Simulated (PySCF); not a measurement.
Level sweep

Compound: C₅H₈.
SMILES: `C(/C)=C\C=C`

PySCF, dipoles from the SCF density, polarisabilities from static response with core orbitals frozen. Isolated species at its PBE0-D3(BJ)/def2-SVP geometry (one conformer only).

Compare the levels for these properties.

| level | μ (D) | α (Å³) | anisotropy (Å³) |
| --- | --- | --- | --- |
| LDA/def2-SVPD | 0.779 | 10.86 | 9.43 |
| PBE/def2-SVPD | 0.720 | 10.72 | 9.40 |
| B3LYP/def2-SVPD | 0.678 | 10.54 | 9.17 |
| PBE0/def2-SVPD | 0.684 | 10.42 | 9.05 |
| BHandHLYP/def2-SVPD | 0.651 | 10.29 | 8.95 |
| CAM-B3LYP/def2-SVPD | 0.662 | 10.35 | 8.84 |
| wB97X-D/def2-SVPD | 0.667 | 10.38 | 8.78 |
| LC-wPBE/def2-SVPD | 0.636 | 10.03 | 8.42 |
| HF/def2-SVPD | 0.639 | 10.19 | 8.97 |
| PBE0/6-31G* | 0.599 | 8.61 | 9.82 |
| PBE0/6-31+G* | 0.701 | 9.95 | 9.34 |
| PBE0/def2-SVP | 0.672 | 9.09 | 9.62 |
| PBE0/aug-cc-pVDZ | 0.717 | 10.72 | 9.17 |
| PBE0/def2-TZVP | 0.693 | 10.15 | 9.49 |
| PBE0/def2-TZVPD | 0.709 | 10.68 | 9.15 |

The anisotropy is √(½[(α1 − α2)² + (α2 − α3)² + (α3 − α1)²]). The dipole runs from 0.60 D (PBE0/6-31G*) to 0.78 D (LDA/def2-SVPD). No reference polarisability is at hand; against PBE0 in the largest diffuse basis at hand (def2-TZVPD) the other PBE0 rows deviate by 6-31G* -19%, 6-31+G* -7%, def2-SVP -15%, def2-SVPD -2%, aug-cc-pVDZ 0%, def2-TZVP -5%. In one basis (def2-SVPD) the functionals order the polarisability from LC-wPBE (lowest) to LDA (highest), a spread of 8%. With PBE0 the polarisability is 9.28 Å³ without diffuse functions (mean of 6-31G*, def2-SVP and def2-TZVP) and 10.44 Å³ with them (mean of 6-31+G*, def2-SVPD, aug-cc-pVDZ and def2-TZVPD).

Run times: 15 timed runs behind this (inputs of 13 atoms) took 9.3 to 81 s of wall time each (median 46 s), on one thread (processor not recorded). Of these: TDDFT PBE0/6-31+G*, 9.3 s; TDDFT PBE0/def2-SVP, 16 s; TDDFT PBE0/def2-TZVP, 38 s; TDDFT PBE0/def2-SVPD, 46 s; TDDFT LDA/def2-SVPD, 50 s; TDDFT PBE/def2-SVPD, 81 s. The times give a sense of scale, and aren't a controlled comparison.
